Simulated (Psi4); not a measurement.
# HNO2 (nitrous acid) at HF/3ZaPa-NR (sweep point 2), part 2 of 2

Psi4 1.11.

## Step 3: The doublet cation, same level

Contents of input.dat:

```
memory 1600 MB

molecule molecule1 {
  1 2
  O      0.424700     0.045690     1.471310
  N      0.319310    -0.411420     0.387280
  O     -0.357270     0.415910    -0.505360
  H     -0.386730    -0.050180    -1.353230
  symmetry c1
}

set {
  basis     3ZaPa-NR
  reference uhf
  puream    true
  scf_type  pk
  maxiter   150
}

energy_value, wavefunction = energy("scf", return_wfn=True)
print_variables()
```

Run with:

```sh
$ psi4 -n 1 input.dat output.dat
```

output.dat:

```text
Psi4 1.11 release

   => Loading Basis Set <=

    Name: 3ZAPA-NR
    Role: ORBITAL
    Keyword: BASIS

         ---------------------------------------------------------
                                   SCF
                              UHF Reference
                        1 Threads,   1525 MiB Core
         ---------------------------------------------------------

  ==> Geometry <==

    Molecular point group: c1
    Full point group: C1

    Geometry (in Angstrom), charge = 1, multiplicity = 2:

       Center              X                  Y                   Z               Mass
    ------------   -----------------  -----------------  -----------------  -----------------
         O            0.314912286751     0.012253598501     1.056219001955    15.994914619570
         N            0.209522286751    -0.444856401499    -0.027810998045    14.003074004430
         O           -0.467057713249     0.382473598501    -0.920450998045    15.994914619570
         H           -0.496517713249    -0.083616401499    -1.768320998045     1.007825032230

  Running in c1 symmetry.

  Rotational constants: A =      3.40970  B =      0.41447  C =      0.36955 [cm^-1]
  Rotational constants: A = 102220.17443  B =  12425.55876  C =  11078.84916 [MHz]
  Nuclear repulsion =   69.815417064955625

  Charge       = 1
  Multiplicity = 2
  Electrons    = 23
  Nalpha       = 12
  Nbeta        = 11

  ==> Algorithm <==

  SCF Algorithm Type is PK.
  DIIS enabled.
  MOM disabled.
  Fractional occupation disabled.
  Guess Type is SAD.
  Energy threshold   = 1.00e-06
  Density threshold  = 1.00e-06
  Integral threshold = 1.00e-12

  ==> Primary Basis <==

  Basis Set: 3ZAPA-NR
    Blend: 3ZAPA-NR
    Number of shells: 47
    Number of basis functions: 135
    Number of Cartesian functions: 154
    Spherical Harmonics?: true
    Max angular momentum: 3

  ==> Integral Setup <==

  Using in-core PK algorithm.
   Calculation information:
      Number of atoms:                   4
      Number of AO shells:              47
      Number of primitives:            112
      Number of atomic orbitals:       154
      Number of basis functions:       135

      Integral cutoff                 1.00e-12
      Number of threads:                 1

  Performing in-core PK
  Using 84281580 doubles for integral storage.
  We computed 634184 shell quartets total.
  Whereas there are 636756 unique shell quartets.

  ==> DiskJK: Disk-Based J/K Matrices <==

    J tasked:                  Yes
    K tasked:                  Yes
    wK tasked:                  No
    Memory [MiB]:             1144
    Schwarz Cutoff:          1E-12

  Minimum eigenvalue in the overlap matrix is 2.3139492375E-04.
  Reciprocal condition number of the overlap matrix is 2.7119326299E-05.
    Using symmetric orthogonalization.

  ==> Pre-Iterations <==

  SCF Guess: Superposition of Atomic Densities via on-the-fly atomic UHF (no occupation information).

   -------------------------
    Irrep   Nso     Nmo
   -------------------------
     A        135     135
   -------------------------
    Total     135     135
   -------------------------

  ==> Iterations <==

                        Total Energy        Delta E     RMS |[F,P]|

   @UHF iter SAD:  -203.89699394104414   -2.03897e+02   0.00000e+00
   @UHF iter   1:  -204.15952920256979   -2.62535e-01   4.52972e-03 ADIIS/DIIS
   @UHF iter   2:  -204.23199954159088   -7.24703e-02   4.19762e-03 ADIIS/DIIS
   @UHF iter   3:  -204.33579108988857   -1.03792e-01   7.17658e-04 ADIIS/DIIS
   @UHF iter   4:  -204.34249305645466   -6.70197e-03   4.33739e-04 ADIIS/DIIS
   @UHF iter   5:  -204.34578125860918   -3.28820e-03   2.37732e-04 ADIIS/DIIS
   @UHF iter   6:  -204.34796168708419   -2.18043e-03   1.99664e-04 ADIIS/DIIS
   @UHF iter   7:  -204.35033899058101   -2.37730e-03   1.69655e-04 ADIIS/DIIS
   @UHF iter   8:  -204.35330889357743   -2.96990e-03   1.43889e-04 ADIIS/DIIS
   @UHF iter   9:  -204.35696731705673   -3.65842e-03   7.74813e-05 DIIS
   @UHF iter  10:  -204.35715538164257   -1.88065e-04   8.73149e-05 DIIS
   @UHF iter  11:  -204.35766179008101   -5.06408e-04   4.64149e-05 DIIS
   @UHF iter  12:  -204.35772578569242   -6.39956e-05   4.65309e-05 DIIS
   @UHF iter  13:  -204.35790230280935   -1.76517e-04   2.81994e-05 DIIS
   @UHF iter  14:  -204.35794857377601   -4.62710e-05   2.03996e-05 DIIS
   @UHF iter  15:  -204.35798756144229   -3.89877e-05   1.54323e-05 DIIS
   @UHF iter  16:  -204.35801777158946   -3.02101e-05   6.22368e-06 DIIS
   @UHF iter  17:  -204.35802041136111   -2.63977e-06   2.92506e-06 DIIS
   @UHF iter  18:  -204.35802057673641   -1.65375e-07   2.12968e-06 DIIS
   @UHF iter  19:  -204.35802104261049   -4.65874e-07   7.69499e-07 DIIS
  Energy and wave function converged.

  ==> Post-Iterations <==

   @Spin Contamination Metric:   1.106774413E-01
   @S^2 Expected:                7.500000000E-01
   @S^2 Observed:                8.606774413E-01
   @S   Expected:                5.000000000E-01
   @S   Observed:                5.000000000E-01

    Orbital Energies [Eh]
    ---------------------

    Alpha Occupied:

       1A    -21.131651     2A    -20.995729     3A    -16.158836
       4A     -2.019905     5A     -1.773653     6A     -1.333583
       7A     -1.196426     8A     -1.115218     9A     -1.083809
      10A     -1.010314    11A     -0.885611    12A     -0.864548

    Alpha Virtual:

      13A     -0.245947    14A     -0.126664    15A     -0.075619
      16A     -0.063048    17A     -0.042710    18A     -0.018845
      19A     -0.013461    20A      0.011053    21A      0.018839
      22A      0.019848    23A      0.028701    24A      0.038094
      25A      0.074738    26A      0.088982    27A      0.140842
      28A      0.148940    29A      0.199215    30A      0.213854
      31A      0.278285    32A      0.291933    33A      0.294431
      34A      0.326016    35A      0.362017    36A      0.374765
      37A      0.388813    38A      0.426898    39A      0.463155
      40A      0.466298    41A      0.504458    42A      0.512808
      43A      0.539153    44A      0.564192    45A      0.571524
      46A      0.586202    47A      0.625079    48A      0.655765
      49A      0.740059    50A      0.836490    51A      0.842841
      52A      0.942591    53A      0.980669    54A      0.981299
      55A      0.989166    56A      1.036556    57A      1.127624
      58A      1.140657    59A      1.196376    60A      1.299502
      61A      1.334791    62A      1.366164    63A      1.418439
      64A      1.495662    65A      1.520913    66A      1.785136
      67A      1.824115    68A      1.884611    69A      1.942096
      70A      1.985638    71A      2.014090    72A      2.129886
      73A      2.138795    74A      2.207634    75A      2.263374
      76A      2.437577    77A      2.603943    78A      2.633052
      79A      2.908990    80A      3.262339    81A      3.356646
      82A      3.552525    83A      3.685833    84A      3.775797
      85A      3.877155    86A      3.906250    87A      3.931511
      88A      3.996840    89A      4.005388    90A      4.129462
      91A      4.136297    92A      4.268858    93A      4.335028
      94A      4.392785    95A      4.483033    96A      4.501357
      97A      4.506851    98A      4.541261    99A      4.712809
     100A      4.886694   101A      4.912580   102A      5.018681
     103A      5.091608   104A      5.105765   105A      5.140318
     106A      5.223556   107A      5.319055   108A      5.319455
     109A      5.401506   110A      5.587714   111A      5.629952
     112A      5.727577   113A      5.888850   114A      6.010467
     115A      6.243789   116A      6.483369   117A      6.793455
     118A      6.814146   119A      6.848882   120A      6.874045
     121A      6.914610   122A      7.007744   123A      7.146724
     124A      7.193802   125A      7.349311   126A      7.374884
     127A      7.388130   128A      7.411400   129A      7.611061
     130A      7.786518   131A      7.840352   132A      8.183324
     133A     10.510756   134A     13.139890   135A     13.993124

    Beta Occupied:

       1A    -21.081903     2A    -20.988353     3A    -16.165308
       4A     -1.948984     5A     -1.722674     6A     -1.266654
       7A     -1.096600     8A     -1.055117     9A     -1.035820
      10A     -0.891585    11A     -0.859436

    Beta Virtual:

      12A     -0.297677    13A     -0.248266    14A     -0.121105
      15A     -0.071470    16A     -0.057592    17A     -0.044755
      18A     -0.014528    19A     -0.008911    20A      0.010840
      21A      0.020715    22A      0.020809    23A      0.030696
      24A      0.054695    25A      0.085797    26A      0.101045
      27A      0.140800    28A      0.159444    29A      0.204130
      30A      0.222422    31A      0.288830    32A      0.290621
      33A      0.299637    34A      0.326352    35A      0.366936
      36A      0.390853    37A      0.393109    38A      0.431538
      39A      0.468075    40A      0.476532    41A      0.518265
      42A      0.518953    43A      0.545952    44A      0.567565
      45A      0.586210    46A      0.587657    47A      0.622642
      48A      0.667123    49A      0.753418    50A      0.841132
      51A      0.853538    52A      0.937638    53A      0.985255
      54A      0.999156    55A      1.000938    56A      1.055481
      57A      1.144217    58A      1.146536    59A      1.204010
      60A      1.289079    61A      1.347905    62A      1.365320
      63A      1.428053    64A      1.498429    65A      1.536913
      66A      1.799716    67A      1.889657    68A      1.901691
      69A      1.991330    70A      2.003093    71A      2.043677
      72A      2.152734    73A      2.165455    74A      2.226115
      75A      2.266410    76A      2.464931    77A      2.618611
      78A      2.655402    79A      2.910510    80A      3.262088
      81A      3.357377    82A      3.539406    83A      3.698814
      84A      3.775764    85A      3.905758    86A      3.908703
      87A      3.952425    88A      4.011389    89A      4.027626
      90A      4.123572    91A      4.135688    92A      4.275451
      93A      4.341458    94A      4.394511    95A      4.496038
      96A      4.499431    97A      4.554836    98A      4.558989
      99A      4.721605   100A      4.892730   101A      4.933887
     102A      5.005974   103A      5.093975   104A      5.114823
     105A      5.133700   106A      5.226838   107A      5.370896
     108A      5.382516   109A      5.415357   110A      5.611888
     111A      5.634510   112A      5.757604   113A      5.912597
     114A      6.035751   115A      6.255015   116A      6.501818
     117A      6.801175   118A      6.837938   119A      6.882166
     120A      6.940824   121A      7.018416   122A      7.073217
     123A      7.176664   124A      7.199505   125A      7.369404
     126A      7.387697   127A      7.401246   128A      7.457162
     129A      7.634111   130A      7.799651   131A      7.849641
     132A      8.197821   133A     10.525422   134A     13.145398
     135A     14.018993

    Final Occupation by Irrep:
              A
    DOCC [    11 ]
    SOCC [     1 ]
    NA   [    12 ]
    NB   [    11 ]

  @UHF Final Energy:  -204.35802104261049

   => Energetics <=

    Nuclear Repulsion Energy =             69.8154170649556249
    One-Electron Energy =                -410.6651954342682416
    Two-Electron Energy =                 136.4917573267021282
    Total Energy =                       -204.3580210426104884

  UHF NO Occupations:
  HONO-2 :   10  A 1.9824215
  HONO-1 :   11  A 1.9653139
  HONO-0 :   12  A 1.0000000
  LUNO+0 :   13  A 0.0346861
  LUNO+1 :   14  A 0.0175785
  LUNO+2 :   15  A 0.0019177
  LUNO+3 :   16  A 0.0011676

Computation Completed

Properties will be evaluated at   0.000000,   0.000000,   0.000000 [a0]

Properties computed using the SCF density matrix

 Multipole Moments:

 ------------------------------------------------------------------------------------
     Multipole            Electronic (a.u.)      Nuclear  (a.u.)        Total (a.u.)
 ------------------------------------------------------------------------------------

 L = 1.  Multiply by 2.5417464519 to convert [e a0] to [Debye]
 Dipole X            :          0.4705747           -0.4668098            0.0037649
 Dipole Y            :         -0.3358889           -0.0751991           -0.4110880
 Dipole Z            :          1.0070236           -1.6570138           -0.6499902
 Magnitude           :                                                    0.7690870

 ------------------------------------------------------------------------------------

	total time  =          8 seconds =       0.13 minutes

  Variable Map:
  ----------------------------------------------------------------------------
  "CURRENT ENERGY"           =>    -204.358021042610
  "CURRENT REFERENCE ENERGY" =>    -204.358021042610
  "DD SOLVATION ENERGY"      =>       0.000000000000
  "HF KINETIC ENERGY"        =>     203.946940053065
  "HF POTENTIAL ENERGY"      =>    -408.304961095676
  "HF TOTAL ENERGY"          =>    -204.358021042610
  "HF VIRIAL RATIO"          =>       2.002015627150
  "NUCLEAR REPULSION ENERGY" =>      69.815417064956
  "ONE-ELECTRON ENERGY"      =>    -410.665195434268
  "PCM POLARIZATION ENERGY"  =>       0.000000000000
  "PE ENERGY"                =>       0.000000000000
  "SCF ITERATION ENERGY"     =>    -204.358021042610
  "SCF ITERATIONS"           =>      19.000000000000
  "SCF TOTAL ENERGY"         =>    -204.358021042610
  "TWO-ELECTRON ENERGY"      =>     136.491757326702

  Array Variable Map:
  ----------------------------------------------------------------------------
  "CURRENT DIPOLE"           =>       0.003764895521 ... -0.649990226259 1 by 3
  "SCF DIPOLE"               =>       0.003764895521 ... -0.649990226259 1 by 3
  "SCF TOTAL ENERGIES"       =>    -203.896993941044 ... -204.358021042610 1 by 20

    Psi4 run time: 0:00:07.89
```

Wall time 8.7 s (1 thread of Intel Xeon 6975P-C (Granite Rapids), shared host); peak memory 0.88 GiB.

## Step 4: Summary of results

The summary covers parts 1 to 2.

Level: HF/3ZaPa-NR (sweep point 2).

| quantity | value |
| --- | --- |
| singlet HNO2: total energy | -204.73596 Eh |
| singlet HNO2: dipole moment | 2.49 D |
| singlet HNO2: HOMO energy | -12.46 eV |
| singlet HNO2: LUMO energy | 0.74 eV |
| singlet HNO2: HOMO–LUMO gap | 13.20 eV |
| doublet cation: total energy | -204.35802 Eh |
| doublet cation: HOMO energy (highest over α and β) | -23.39 eV |
| doublet cation: LUMO energy (lowest over α and β) | -8.10 eV |
| doublet cation: ⟨S²⟩ | 0.861 |
| vertical ionisation energy (to the doublet cation) | 10.284 eV |

What this shows: Removing an electron at fixed nuclei costs 10.28 eV (992 kJ/mol). −ε(HOMO) before ionisation, 12.46 eV, is 2.17 eV above this ionisation energy. ⟨S²⟩ (doublet cation) is 0.86 where a pure doublet has 0.75: the reference is spin-contaminated.
